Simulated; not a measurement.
A made-up structure of C$_{3}$H$_{4}$N (charge -1), closed shell:

```xyz
8
angstrom
C -0.5798 0.9985 0.9373
N -1.3243 -0.0742 0.7374
C 0.5056 0.5744 0.0441
C -0.2875 -0.7038 -0.2498
H 0.6807 1.2508 -0.8122
H 1.4814 0.4414 0.5455
H -0.6405 -0.8370 -1.2825
H 0.1644 -1.6502 0.0803
```

It is relaxed with PBE-D4/def2-SVPD and then PBE0-D4/def2-TZVPD. Atoms count as bonded within 1.22 times the sum of their covalent radii (H–H: 0.88 Å). The end point is not checked to be a true minimum.

Task: Does its bonding change? (Judge from chemistry; the calculation decides.)

Result: By the calculation: No: no bond forms or breaks.

Where it ends: The first stage lowers the energy by 0.19 eV in 5 steps. It ends as C₃H₄N ([C]1[CH2][CH2][N]1), total charge -1:
```xyz
8
angstrom
C -0.6433 0.9799 0.9639
N -1.3085 -0.1295 0.6951
C 0.5452 0.5852 0.0272
C -0.2984 -0.6698 -0.2233
H 0.7076 1.2485 -0.8343
H 1.5120 0.4357 0.5288
H -0.6579 -0.8203 -1.2575
H 0.1434 -1.6299 0.1001
```

Labels in which every atom is bracketed show which atoms are joined, not bond orders.

For scale, one of the runs: PBE0-D4/def2-TZVPD relaxation, 184 basis functions, launched by `dft run in.yaml --threads 2 --pin off --events-out ev --progress --plain --max-ram 4352MiB`. The run took about 22 s on 2 CPU threads of an Arm Neoverse V1 (shared host).
